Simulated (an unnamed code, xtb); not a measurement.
## Two isomers of C5H12O

Structure I: `CCC[C@H](C)O`, a singlet. Structure II: `CCC(C)(C)O`, a singlet. Both are isolated molecules in the gas phase, relaxed with B3LYP/6-31G*, each in the lowest conformer that the search found.

Problem. Estimate E(II) − E(I) at the level CCSD(T)/def2-SVP + ΔMP2/def2-TZVPP.

Solution. Calculated at CCSD(T)/def2-SVP + ΔMP2/def2-TZVPP: E(II) − E(I) = −3.6 kcal/mol, so structure II lies lower.

How the difference moves with the method:

```json
{"level": "GFN2-xTB", "geometry": "GFN2-xTB", "E(II) − E(I) (kcal/mol)": "−1.4", "departure from the last row (kcal/mol)": "+2.2", "job, with rough time for the two": "optimisation"}
{"level": "HF/STO-3G", "geometry": "GFN2-xTB", "E(II) − E(I) (kcal/mol)": "−0.4", "departure from the last row (kcal/mol)": "+3.1", "job, with rough time for the two": "single point, 0.65 s"}
{"level": "r2SCAN-D4/def2-SVP", "geometry": "GFN2-xTB", "E(II) − E(I) (kcal/mol)": "−3.3", "departure from the last row (kcal/mol)": "+0.3", "job, with rough time for the two": "single point, 5.2 s"}
{"level": "B3LYP/6-31G*", "geometry": "B3LYP/6-31G*", "E(II) − E(I) (kcal/mol)": "−1.4", "departure from the last row (kcal/mol)": "+2.1", "job, with rough time for the two": "optimisation, 36 s"}
{"level": "HF/def2-SVP", "geometry": "B3LYP/6-31G*", "E(II) − E(I) (kcal/mol)": "−1.1", "departure from the last row (kcal/mol)": "+2.5", "job, with rough time for the two": "part of the CCSD(T) run"}
{"level": "MP2/def2-SVP", "geometry": "B3LYP/6-31G*", "E(II) − E(I) (kcal/mol)": "−4.0", "departure from the last row (kcal/mol)": "−0.4", "job, with rough time for the two": "part of the CCSD(T) run"}
{"level": "CCSD(T)/def2-SVP", "geometry": "B3LYP/6-31G*", "E(II) − E(I) (kcal/mol)": "−3.6", "departure from the last row (kcal/mol)": "0.0", "job, with rough time for the two": "single point"}
{"level": "CCSD(T)/def2-SVP + ΔMP2/def2-TZVPP", "geometry": "B3LYP/6-31G*", "E(II) − E(I) (kcal/mol)": "−3.6", "departure from the last row (kcal/mol)": "", "job, with rough time for the two": "single point, 1.8 min"}
```

As drawn, both hold the same kinds of bond in the same numbers. Structure I has 2 methyl groups, II 3.

HF/STO-3G finds them nearly level. The largest departure from CCSD(T)/def2-SVP + ΔMP2/def2-TZVPP is that of HF/STO-3G, 3.1 kcal/mol. The last row adds to CCSD(T) the change of the MP2 difference between the two basis sets, here 0.0 kcal/mol.

With harmonic frequencies from B3LYP/6-31G* (ideal gas, rigid rotor, one conformer each, 298.15 K, 1 atm): on the last row, ΔE + ΔZPE = −4.1, ΔH = −4.1, ΔG = −3.5 kcal/mol.

The correlated steps freeze 6 core orbitals. Programs: unnamed code, xtb 6.7.1; the last row on 2 threads of AMD EPYC 7R13 Processor (Zen 3) on a shared host.
